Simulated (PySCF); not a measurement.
Structure with atom numbers: `[H]/[N:2]=[CH:3]/[C@:4]12[CH2:5][C@H:6]1[CH2:7]2` (H(Xn): hydrogen on atom n). Ha(C7) is cis to C5 on the ring; Ha(C5) is cis to C7 on the ring; Hb(C7) is trans to C5 on the ring; Hb(C5) is trans to C7 on the ring.

No relativistic terms, gas phase, equivalent nuclei averaged, one computed conformer. PBE0-D3(BJ)/def2-SVP structure; NMR shieldings at PBE0/pcSseg-1/GIAO; spin–spin couplings from B3LYP/pcJ-1 (spin–dipole term only in couplings to heteroatoms); PySCF 2.14.

Scale: TMS for ¹H (31.27 ppm) (reference shieldings calculated alike).

The spectrum was simulated from the full spin Hamiltonian at 90 MHz with 0.8 Hz Lorentzian lines, from shifts rounded to 0.01 ppm and J to 0.1 Hz, couplings under 1 Hz left out. Exchangeable protons (1H) are left uncoupled and out of the list.

**Question.** List the maxima of its ¹H spectrum with integrals.

**Answer.** 
```tsv
region	integral (H)	ppm	Hz	height
1	1	8.310	747.9	100
2	2	2.049	184.5	63
2		2.012	181.1	71
3	1	1.666	150.0	8
3		1.646	148.2	17
3		1.627	146.5	20
3		1.609	144.8	24
3		1.590	143.1	18
3		1.571	141.4	12
3		1.551	139.6	7
4	2	1.029	92.7	74
4		1.010	90.9	70
```

**Question.** Summarise it as multiplets with assignments.

**Answer.** ¹H NMR (90 MHz, computed): δ 9.66 (br s, 1H, H(N2)), 8.31 (s, 1H, H(C3)), 2.03 (m, 2H, Hb(C5)/Hb(C7)), 1.61 (tt, J = 3.4, 1.8 Hz, 1H, H(C6)), 1.02 (m, 2H, Ha(C5)/Ha(C7)). These are first-order names; overlap and second-order distortion can hide them in the list.

Exchangeable OH/NH protons stand at their gas-phase positions; hydrogen bonding in a real sample shifts them, mostly to higher δ. Multiplet labels drop couplings under 1 Hz and merge nearly equal ones. Unscaled 3J(H,H) at this level run about 10 % above measured values. Couplings to exchangeable protons are dropped.

Wall time of the runs with 13 atoms in the input: PBE0/pcSseg-1 NMR shielding, 13 s; B3LYP/pcJ-1 indirect spin-spin coupling, 26 s. They ran on one thread (processor not recorded). The times give a sense of scale, and aren't a controlled comparison.
